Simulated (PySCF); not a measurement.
# C2HCl2F (SMILES FC=C(Cl)Cl) at MP2/6-31G(d,p) (spherical functions)

What is the vertical ionisation energy of C2HCl2F at MP2/6-31G** (spherical functions)? 

The calculation is run with PySCF 2.14.0.

## Step 1: Starting point

C2HCl2F has 6 atoms, charge 0, and is taken as a singlet. SMILES: `FC=C(Cl)Cl`. The shape is that of a GFN2-xTB optimisation.

Bond lengths: F1–C2 1.336 Å, C2–C3 1.329 Å, C3–Cl4 1.714 Å, C3–Cl5 1.714 Å, C2–H6 1.079 Å. Angles: F1–C2–C3 121.8°, C2–C3–Cl4 123.7°, C2–C3–Cl5 120.2°, Cl4–C3–Cl5 116.1°, F1–C2–H6 113.4°, C3–C2–H6 124.8°.

## Step 2: The energy at MP2/6-31G(d,p) (spherical functions)

Contents of input.py:

```python
from pyscf import gto, scf, mp

system = gto.Mole()
system.atom = '''
F    0.377390  -1.455220   1.030310
C    0.337900  -0.177220   0.642990
C   -0.250130   0.193360  -0.490060
Cl  -1.011930  -0.900910  -1.567580
Cl  -0.276230   1.844560  -0.948520
H    0.823010   0.495430   1.332860
'''
system.max_memory = 1860
system.verbose = 3
system.basis = '6-31g**'
system.spin = 0
system.charge = 0
system.build()

mf = scf.RHF(system)
mf.conv_tol = 1e-10
mf.kernel()
if not mf.converged:
    mf = mf.newton().run(mf.mo_coeff, mf.mo_occ)

pt = mp.MP2(mf, frozen=13).run()
etot = pt.e_tot
print('E(%s) = %.9f' % ('MP2', etot))
```

Command:

```bash
$ OMP_NUM_THREADS=1 python input.py
```

The program printed:

```text
converged SCF energy = -1094.66337582874
E(RMP2) = -1095.34671260504  E_corr = -0.683336776304684
E(SCS-RMP2) = -1095.32435785578  E_corr = -0.660982027039105
E(MP2) = -1095.346712605
```

Run time: 2.3 s. Hardware: 1 thread of Arm Neoverse V1, shared host; peak memory 0.19 GiB.

## Step 3: The doublet cation

Contents of job.py:

```python
from pyscf import gto, mp

mol = gto.M(
    atom='''
F      0.377390    -1.455220     1.030310
C      0.337900    -0.177220     0.642990
C     -0.250130     0.193360    -0.490060
Cl    -1.011930    -0.900910    -1.567580
Cl    -0.276230     1.844560    -0.948520
H      0.823010     0.495430     1.332860
''',
    max_memory=1860,
    verbose=3,
    charge=1,
    spin=1,
    basis='6-31g**',
)

mf = mol.UHF()
mf.conv_tol = 1e-10
mf.kernel()
if not mf.converged:
    mf = mf.newton().run(mf.mo_coeff, mf.mo_occ)

pt = mp.MP2(mf, frozen=13).run()
e_final = pt.e_tot
print('E(%s) = %.9f' % ('MP2', e_final))
```

Command:

```bash
$ OMP_NUM_THREADS=1 python job.py
```

The program printed:

```text
converged SCF energy = -1094.32922278213  <S^2> = 0.75724539  2S+1 = 2.0072323
E(UMP2) = -1094.99273183228  E_corr = -0.663509050148148
E(SCS-UMP2) = -1094.96877286089  E_corr = -0.639550078754005
E(MP2) = -1094.992731832
```

It took 3.6 s on 1 thread of Arm Neoverse V1, shared host; peak memory 0.2 GiB.

## Step 4: Summary of results

At MP2/6-31G** (spherical functions), 13 core orbitals frozen:

| quantity | value |
| --- | --- |
| singlet C2HCl2F: total energy | -1095.34671 Eh |
| singlet C2HCl2F: dipole moment (Hartree–Fock density) | 1.56 D |
| singlet C2HCl2F: HOMO energy (Hartree–Fock orbitals) | -10.15 eV |
| singlet C2HCl2F: LUMO energy (Hartree–Fock orbitals) | 3.86 eV |
| singlet C2HCl2F: HOMO–LUMO gap (Hartree–Fock orbitals) | 14.02 eV |
| singlet C2HCl2F: correlation energy (13 core orbitals frozen) | -683.3 mEh |
| doublet cation: total energy | -1094.99273 Eh |
| doublet cation: HOMO energy (Hartree–Fock orbitals) (highest over α and β) | -18.06 eV |
| doublet cation: LUMO energy (Hartree–Fock orbitals) (lowest over α and β) | -7.98 eV |
| doublet cation: correlation energy (13 core orbitals frozen) | -663.5 mEh |
| doublet cation: ⟨S²⟩ of the reference determinant | 0.757 |
| vertical ionisation energy (to the doublet cation) | 9.632 eV |

**Reading.** Removing an electron at fixed nuclei costs 9.63 eV (929 kJ/mol). Mulliken charges (doublet cation) of the mean-field density run from -0.29 on F1 to +0.57 on C2.
